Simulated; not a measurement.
Lattice constant a (Å) of solids drawn from the class of tetrahedrally bonded semiconductors and semimetals, at two levels: PBE (PAW), and PBEsol (plane waves, PAW).

```
solid                                 PBE  PBEsol
----------------------------------  -----  ------
zinc-blende HgSe                    6.260   6.133
zinc-blende InSb                    6.635   6.519
zinc-blende GaSb                    6.214   6.111
zinc-blende HgTe                    6.650       ?
zinc-blende HgS (metastable phase)  5.991   5.876
zinc-blende InAs                    6.186   6.087
```

Problem. Estimate the withheld PBEsol value from the other rows.

Solution. One way: carry over the typical ratio. The ratios PBEsol / PBE of the other rows, from smallest to largest: 0.9797, 0.9808, 0.9825, 0.9834, 0.9840; median 0.9825. Zinc-blende HgTe: 6.650 × 0.9825 = 6.534 Å; the run gives 6.509 Å. The ratios spread from 0.9797 to 0.9840, so such an estimate is rough. Zinc-blende HgTe lies outside that spread.

Over all 6 rows PBEsol is the larger in 0.

The program's runs of these crystals have no spin polarisation.

Spin–orbit coupling is left out, also for the solids with elements from indium on (zinc-blende HgSe, zinc-blende InSb, zinc-blende GaSb, zinc-blende HgTe, zinc-blende HgS, zinc-blende InAs); its size isn't shown.

Caveats: some solids that are semiconductors in nature have their gap closed in these runs (PBE: zinc-blende InSb, zinc-blende GaSb, zinc-blende InAs; PBEsol: zinc-blende InSb, zinc-blende InAs). Zinc-blende HgTe, a semimetal in nature, has no gap under PBE either. The program's density-functional and Hartree–Fock values are scalar-relativistic unless marked +SOC, with PAW data made under PBE.
